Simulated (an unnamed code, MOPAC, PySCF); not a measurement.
Pair of molecules: C2H4 (SMILES C=C) (first 6 atoms) with C2H2 (SMILES C#C); geometry from B3LYP-D3(BJ)/def2-TZVP.
(charge 0, multiplicity 1):
```xyz
10

C     -0.3878    -0.5642    -0.4190
C      0.3435     0.5412    -0.4330
H      0.0664    -1.5477    -0.4226
H     -1.4705    -0.5308    -0.4056
H     -0.1107     1.5247    -0.4318
H      1.4262     0.5077    -0.4487
C      0.0256     0.0126     3.3421
C      0.0409     0.0209     4.5395
H      0.0131     0.0039     2.2768
H      0.0535     0.0296     5.6019
```

Counterpoise-corrected where a basis set is named; no monomer relaxation. Rows marked so take none.

Cores are frozen in the correlated methods. CBS: X⁻³ extrapolation of the correlation energy, Hartree–Fock from the larger set. Rows in 3-21G, 6-31G*, STO-3G carry no dispersion term and start afresh at each structure (6-31G* with six Cartesian d functions). MP2/6-31G* freezes PySCF's default core. The state that AM1, PM7 reach isn't checked; PM7 holds dispersion and hydrogen-bond terms.

The values were computed with the unnamed code; MOPAC for AM1, PM7 (differences of heats of formation); PySCF for 3-21G rows, 6-31G* rows, STO-3G rows, the dispersion terms. Each number belongs to the level named beside it.

Other levels give for the interaction energy: PBE/def2-TZVPPD -4.6; B3LYP/def2-TZVPPD -2.4; B3LYP-D3(BJ)/def2-TZVPPD -6.9; wB97M-V/def2-TZVPPD -6.0; MP2/CBS(aug-cc-pVDZ, aug-cc-pVTZ) + ΔCCSD(T)/aug-cc-pVDZ -6.1 kJ/mol.

Common cheap choices:

```tsv
level	interaction energy (kJ/mol)	less -6.1 (MP2/CBS(aug-cc-pVDZ, aug-cc-pVTZ) + ΔCCSD(T)/aug-cc-pVDZ)
AM1	-1.6	4.5
PM7	-4.3	1.8
HF/STO-3G (no counterpoise)	-1.6	4.5
HF/6-31G*	-2.2	3.9
B3LYP/3-21G (no counterpoise)	-9.6	-3.5
B3LYP/6-31G*	-3.9	2.2
B3LYP/6-31G* (no counterpoise)	-6.7	-0.6
MP2/6-31G* (no counterpoise)	-8.9	-2.8
```
